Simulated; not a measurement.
Job for the program: U-CCSD(T)/cc-pV(T+d)Z on PH, 2S+1 = 3, a point of a bond scan (R = 1.286 Å). Files ending in .json are basis or fitting sets from the Basis Set Exchange.

Input:
```yaml
crystal:
  periodic: [false, false, false]
  atoms:
    - {symbol: P, position_ang: [-0.00000000, -0.00000000, -0.08928315]}
    - {symbol: H, position_ang: [0.00000000, 0.00000000, 1.19639425]}
basis:
  gaussian:
    orbitals: cc-pV_T+d_Z.json
magnetization: {spin_polarized: true, initial_magnetization: 2}
correlation: {method: ccsd_t, electrons: outside_noble_gas}
scf: {omitted_lower_state_checks: [cluster_reference]}
```

Question: What total energy does the run end on?

Answer: -341.4246 hartree (reference determinant -341.2908, T1 diagnostic 0.018).
